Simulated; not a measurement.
Debugging a ranking of conformers of C4H8OS, SMILES C=C(C)S(C)=O (the Python package of the program (0.2.0)).

The script, `conformers.py`:
```python
"""Conformer energies of C4H8OS."""

import dft
from rdkit import Chem
from rdkit.Chem import AllChem

BASIS = "6-31G*"
XC = "pbe0"

rd = Chem.AddHs(Chem.MolFromSmiles("C=C(C)S(C)=O"))
ids = list(AllChem.EmbedMultipleConfs(rd, numConfs=20, randomSeed=565, pruneRmsThresh=0.4))
field = [energy for _, energy in AllChem.MMFFOptimizeMoleculeConfs(rd)]
distinct = {round(e, 2): i for i, e in zip(ids, field)}
chosen = sorted(distinct.items())[:5]
found = []
for force_field, index in chosen:
    system = dft.Crystal.molecule()
    for atom, xyz in zip(rd.GetAtoms(), rd.GetConformer(index).GetPositions()):
        system = system.atom(atom.GetSymbol(), xyz.round(5).tolist())
    model = system.calculation().basis(gaussian=BASIS).functional(XC)
    found.append(model.run(threads=1).report()["free_energy_ev"])
print("conformer   MMFF (kcal/mol)   this level (kcal/mol)")
for (force_field, index), e in zip(chosen, found):
    print(f"{index:9d} {force_field - chosen[0][0]:17.2f} {23.060548 * (e - min(found)):17.3f}")
```

```console
$ python conformers.py
Traceback (most recent call last):
  File "conformers.py", line 21, in <module>
    found.append(model.run(threads=1).report()["free_energy_ev"])
                 ~~~~~~~~~~~~~~~~~~~~~~~~~~~^^
TypeError: 'dict' object is not callable
$ echo $?
1
```

Why does it end like this?

The fault: report is a dict, not a method. Mended:

```diff
--- before
+++ after
@@ -20,3 +20,3 @@
     model = system.calculation().basis(gaussian=BASIS).functional(XC)
-    found.append(model.run(threads=1).report()["free_energy_ev"])
+    found.append(model.run(threads=1).report["free_energy_ev"])
 print("conformer   MMFF (kcal/mol)   this level (kcal/mol)")
```

With that change:

```console
$ python conformers.py
conformer   MMFF (kcal/mol)   this level (kcal/mol)
        2              0.00             1.684
        3              0.64             0.000
```

The conformers keep their force-field geometries. Run time: 11 s on 1 thread of Arm Neoverse V1, on a shared host, peak memory 0.36 GiB.
